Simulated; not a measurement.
Input (B3LYP-D3(BJ)/def2-TZVP):

Input:
```yaml
crystal:
  periodic: [false, false, false]
  atoms:
    - {symbol: Li, position_ang: [-0.48292848, -0.40229052, -0.69365525]}
    - {symbol: F, position_ang: [0.53563700, 0.37885685, 0.65712700]}
basis:
  gaussian:
    orbitals: def2-TZVP
hamiltonian:
  xc: b3lyp
  dispersion: d3bj
total_charge: -1
magnetization: {spin_polarized: true, initial_magnetization: 1}
relax: {f_tol: 0.002, max_steps: 150}
```

Output:

```
Functional definition: B3LYP
integrals: 0.00 GiB planned
285 factors; their error is unknown
mean field: 0.10 GiB planned
mean field evaluation 1: about -2834.4345 eV, gradient 1.4e2 eV
mean field evaluation 2: about -2824.8889 eV, gradient 1.9e2 eV
mean field evaluation 4: about -2923.8610 eV, gradient 9.2e0 eV
mean field evaluation 8: about -2924.5445 eV, gradient 1.4e-1 eV
mean field evaluation 16: about -2924.5554 eV, gradient 2.9e-5 eV
mean field -2924.55542453 eV, -107.4754295166 hartree, gradient 2.9e-5 eV, S^2 0.750126; 0 other end points of the search recorded, 0 dependent functions left out
the calculation of the forces begins
reference -2924.55558941 eV, -107.4754355758 hartree; 7, 6 occupied and 38, 39 virtual orbitals, 285 factors
relax step   1: F+E_penalty+E_count = -2924.56761420 eV  Δ(F+E_penalty+E_count) = +0.000e0 eV  max|allowed force component| = 1.056e0 eV/Å  Δτ_max = 0.0000 Å  (26 SCF iters, accepted)
these checks for a lower state are left out or cut short: starts, cluster_reference, orbital_swaps, neighbouring_geometries, increment
integrals: 0.00 GiB planned
285 factors; their error is unknown
mean field: 0.10 GiB planned
mean field -2924.69026444 eV, -107.4803847921 hartree, gradient 1.6e-5 eV, S^2 0.750110; 0 other end points of the search recorded, 0 dependent functions left out
the calculation of the forces begins
reference -2924.69042712 eV, -107.4803907702 hartree; 7, 6 occupied and 38, 39 virtual orbitals, 285 factors
relax step   2: F+E_penalty+E_count = -2924.70248170 eV  Δ(F+E_penalty+E_count) = -1.349e-1 eV  max|allowed force component| = 7.457e-1 eV/Å  Δτ_max = 0.0533 Å  (27 SCF iters, accepted)
these checks for a lower state are left out or cut short: starts, cluster_reference, orbital_swaps, neighbouring_geometries, increment
integrals: 0.00 GiB planned
285 factors; their error is unknown
mean field: 0.10 GiB planned
mean field -2924.75354967 eV, -107.4827104813 hartree, gradient 6.6e-5 eV, S^2 0.750099; 0 other end points of the search recorded, 0 dependent functions left out
the calculation of the forces begins
reference -2924.75371069 eV, -107.4827163987 hartree; 7, 6 occupied and 38, 39 virtual orbitals, 285 factors
relax step   3: F+E_penalty+E_count = -2924.76578734 eV  Δ(F+E_penalty+E_count) = -6.331e-2 eV  max|allowed force component| = 3.157e-1 eV/Å  Δτ_max = 0.0419 Å  (22 SCF iters, accepted)
these checks for a lower state are left out or cut short: starts, cluster_reference, orbital_swaps, neighbouring_geometries, increment
integrals: 0.00 GiB planned
285 factors; their error is unknown
mean field: 0.10 GiB planned
mean field evaluation 32: about -2924.7490 eV, gradient 9.8e-1 eV
mean field -2924.76281305 eV, -107.4830509040 hartree, gradient 6.6e-5 eV, S^2 0.750093; 0 other end points of the search recorded, 0 dependent functions left out
the calculation of the forces begins
reference -2924.76297336 eV, -107.4830567956 hartree; 7, 6 occupied and 38, 39 virtual orbitals, 285 factors
relax step   4: F+E_penalty+E_count = -2924.77506203 eV  Δ(F+E_penalty+E_count) = -9.275e-3 eV  max|allowed force component| = 8.606e-2 eV/Å  Δτ_max = 0.0270 Å  (22 SCF iters, accepted)
these checks for a lower state are left out or cut short: starts, cluster_reference, orbital_swaps, neighbouring_geometries, increment
integrals: 0.00 GiB planned
285 factors; their error is unknown
mean field: 0.10 GiB planned
mean field -2924.76342161 eV, -107.4830732682 hartree, gradient 2.6e-5 eV, S^2 0.750094; 0 other end points of the search recorded, 0 dependent functions left out
the calculation of the forces begins
reference -2924.76358204 eV, -107.4830791640 hartree; 7, 6 occupied and 38, 39 virtual orbitals, 285 factors
relax step   5: F+E_penalty+E_count = -2924.77566855 eV  Δ(F+E_penalty+E_count) = -6.065e-4 eV  max|allowed force component| = 1.871e-4 eV/Å  Δτ_max = 0.0051 Å  (26 SCF iters, accepted)
integrals: 0.00 GiB planned
285 factors; their error is unknown
mean field: 0.10 GiB planned
mean field -2924.76342161 eV, -107.4830732682 hartree, gradient 2.7e-5 eV, S^2 0.750094; 1 other end points of the search recorded, 0 dependent functions left out
the calculation of the forces begins
reference -2924.76358204 eV, -107.4830791640 hartree; 7, 6 occupied and 38, 39 virtual orbitals, 285 factors
Total energy: -2924.77582899 eV, -107.4835292310 hartree
Atom 0 at    -0.418975    -0.353244    -0.608843 Å, force    -0.000141    -0.000108    -0.000187 eV/Å
Atom 1 at     0.471684     0.329810     0.572315 Å, force     0.000141     0.000108     0.000187 eV/Å
Dipole moment:     0.466833     0.358019     0.619096 e Å
```
